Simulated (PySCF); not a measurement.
**UPBE/def2-SVPD run of C3H3 (propargyl radical)**

What is the energy change on altering one bond length of C3H3 (propargyl radical) at UPBE/def2-SVPD? The job is set up through a Python script.

The calculation is run with PySCF 2.14.0.

5 further runs of the same task are left out: 5 set aside as unsound or not needed.

### 1 The structure to begin with

The species is C3H3 (6 atoms), meant as a doublet with charge 0. SMILES: `[CH]=C=C`. The shape is that of a GFN2-xTB optimisation.

Bond lengths: C1–C2 1.219 Å, C2–C3 1.352 Å, C1–H4 1.049 Å, C3–H5 1.075 Å, C3–H6 1.075 Å. Angles: C1–C2–C3 180.0°, C2–C1–H4 179.8°, C2–C3–H5 120.7°, C2–C3–H6 120.7°, H5–C3–H6 118.7°.

### 2 A single-point energy at UPBE/def2-SVPD

File calc.py:

```python
from pyscf import gto, dft

mol = gto.M(
    atom='''
C   -1.292660  -0.369350  -0.657880
C   -0.239960  -0.068180  -0.121770
C    0.927500   0.266680   0.472090
H   -2.197040  -0.631850  -1.119050
H    1.851370   0.231880  -0.076190
H    0.950790   0.570810   1.502800
''',
    charge=0,
    verbose=4,
    max_memory=1860,
    spin=1,
    basis='def2-svpd',
)

mf = dft.UKS(mol)
mf.xc = 'pbe'
mf.conv_tol = 1e-10
mf.grids.level = 5
mf.kernel()
if not mf.converged:
    mf = mf.newton().run(mf.mo_coeff, mf.mo_occ)

e_tot = mf.e_tot
print('Final energy', e_tot)
```

Command:

```sh
$ OMP_NUM_THREADS=1 python calc.py
```

Standard output:

```text
PySCF version 2.14.0

[INPUT] num. atoms = 6
[INPUT] num. electrons = 21
[INPUT] charge = 0
[INPUT] spin (= nelec alpha-beta = 2S) = 1
[INPUT] symmetry False subgroup None
[INPUT] Mole.unit = angstrom
[INPUT] Symbol           X                Y                Z      unit          X                Y                Z       unit  Magmom
[INPUT]  1 C     -1.292660000000  -0.369350000000  -0.657880000000 AA   -2.442773372180  -0.697970344108  -1.243213022829 Bohr   0.0
[INPUT]  2 C     -0.239960000000  -0.068180000000  -0.121770000000 AA   -0.453458680851  -0.128841527173  -0.230111950188 Bohr   0.0
[INPUT]  3 C      0.927500000000   0.266680000000   0.472090000000 AA    1.752720980534   0.503952162899   0.892120806146 Bohr   0.0
[INPUT]  4 H     -2.197040000000  -0.631850000000  -1.119050000000 AA   -4.151803884714  -1.194023451806  -2.114698019695 Bohr   0.0
[INPUT]  5 H      1.851370000000   0.231880000000  -0.076190000000 AA    3.498582255236   0.438189693764  -0.143978233431 Bohr   0.0
[INPUT]  6 H      0.950790000000   0.570810000000   1.502800000000 AA    1.796732701975   1.078674569163   2.839880419996 Bohr   0.0

nuclear repulsion = 53.8305525452867
number of shells = 36
number of NR pGTOs = 120
number of NR cGTOs = 84
basis = def2-svpd
ecp = {}

[... 37 lines left out ...]
WARN: HOMO -0.224722866200236 >= LUMO -0.224722866200239
[... 50 lines left out ...]
converged SCF energy = -115.760908172943  <S^2> = 0.76154635  2S+1 = 2.0115132
Final energy -115.76090817294264
```

It took 21 s on 1 thread of Arm Neoverse V1, shared host; peak memory 0.42 GiB.

### 3 The distorted shape, same level

File mol.xyz:

```xyz
6
C3H3
C     -1.754583    -0.351950    -0.383747
C     -0.701883    -0.050780     0.152363
C      0.465577     0.284080     0.746223
H     -2.658963    -0.614450    -0.844917
H      1.851370     0.231880    -0.076190
H      0.488867     0.588210     1.776933
```

File input.py:

```python
from pyscf import gto, dft

molecule = gto.Mole()
molecule.atom = 'mol.xyz'
molecule.verbose = 3
molecule.max_memory = 1860
molecule.spin = 1
molecule.basis = 'def2-svpd'
molecule.charge = 0
molecule.build()

mf = dft.UKS(molecule, xc='pbe')
mf.conv_tol = 1e-10
mf.grids.level = 5
mf.kernel()
if not mf.converged:
    mf = mf.newton().run(mf.mo_coeff, mf.mo_occ)

e_tot = mf.e_tot
print('Final energy', e_tot)
```

Command:

```sh
$ OMP_NUM_THREADS=1 python input.py
```

Standard output:

```text
WARN: HOMO -0.213046394138832 >= LUMO -0.213046394138831

converged SCF energy = -115.693046924705  <S^2> = 0.7662699  2S+1 = 2.0162043
Final energy -115.69304692470472
```

Wall time 23 s (1 thread of Arm Neoverse V1, shared host); peak memory 0.42 GiB.

### 4 What came out

Level: UPBE/def2-SVPD.

| quantity | value |
| --- | --- |
| first shape: total energy | -115.76091 Eh |
| first shape: dipole moment | 0.11 D |
| first shape: HOMO energy (highest over α and β) | -5.10 eV |
| first shape: LUMO energy (lowest over α and β) | -3.57 eV |
| first shape: ⟨S²⟩ | 0.762 |
| distorted shape: total energy | -115.69305 Eh |
| distorted shape: dipole moment | 0.28 D |
| distorted shape: HOMO energy (highest over α and β) | -5.17 eV |
| distorted shape: LUMO energy (lowest over α and β) | -3.59 eV |
| distorted shape: ⟨S²⟩ | 0.766 |
| energy change with the C3–H5 bond stretched from 1.075 to 1.612 Å | 1.847 eV |

What this shows: With the C3–H5 bond stretched from 1.075 to 1.612 Å the energy rises by 1.85 eV (178 kJ/mol). The first shape isn't relaxed at this level, so the change isn't measured from a minimum. Mulliken charges (first shape) run from -0.79 on C1 to +1.30 on C2; in a basis this large or diffuse they mean little. Mulliken charges (distorted shape) run from -0.77 on C1 to +1.26 on C2; in a basis this large or diffuse they mean little.
